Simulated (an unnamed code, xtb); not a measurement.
Relative energy of two isomers of C3H8O2

We compare X, `COCCO`, a singlet, with Y, `OCCCO`, a singlet. Both are isolated molecules in the gas phase, relaxed with B3LYP/def2-SVP; each stands in its lowest conformer found.

Problem. Estimate which is lower in electronic energy at CCSD(T)/def2-SVP + ΔMP2/def2-TZVPP, and by roughly how much.

Solution. The CCSD(T)/def2-SVP + ΔMP2/def2-TZVPP calculation puts structure Y lower, by 9.5 kcal/mol.

Level by level:

| level | geometry | E(Y) − E(X) (kcal/mol) | departure from the last row (kcal/mol) | job, with rough time for the two |
| --- | --- | --- | --- | --- |
| GFN2-xTB | GFN2-xTB | −2.2 | +7.3 | optimisation |
| HF/STO-3G | GFN2-xTB | +1.7 | +11.2 | single point, 0.24 s |
| r2SCAN-D4/def2-SVP | GFN2-xTB | −8.4 | +1.1 | single point, 1.9 s |
| B3LYP/def2-SVP | B3LYP/def2-SVP | −7.2 | +2.3 | optimisation, 20 s |
| HF/def2-SVP | B3LYP/def2-SVP | −6.6 | +2.9 | part of the CCSD(T) run |
| MP2/def2-SVP | B3LYP/def2-SVP | −10.2 | −0.7 | part of the CCSD(T) run |
| CCSD(T)/def2-SVP | B3LYP/def2-SVP | −9.0 | +0.5 | single point |
| CCSD(T)/def2-SVP + ΔMP2/def2-TZVPP | B3LYP/def2-SVP | −9.5 |  | single point, 22 s |

As drawn, Y has 1 C–C, 1 O–H in place of 1 C–O, 1 C–H.

HF/STO-3G puts the two in the other order. The largest departure from CCSD(T)/def2-SVP + ΔMP2/def2-TZVPP is that of HF/STO-3G, 11.2 kcal/mol. The last row adds to CCSD(T) the change of the MP2 difference between the two basis sets, here −0.5 kcal/mol.

With harmonic frequencies from B3LYP/def2-SVP (ideal gas, rigid rotor, one conformer each, 298.15 K, 1 atm): the zero-point term adds +0.6 kcal/mol; ΔH is −9.1 and ΔG −8.5 kcal/mol.

The correlated steps freeze 5 core orbitals. Programs: unnamed code, xtb 6.7.1; the last row on 2 threads of Intel(R) Xeon(R) 6975P-C (Granite Rapids) on a shared host.
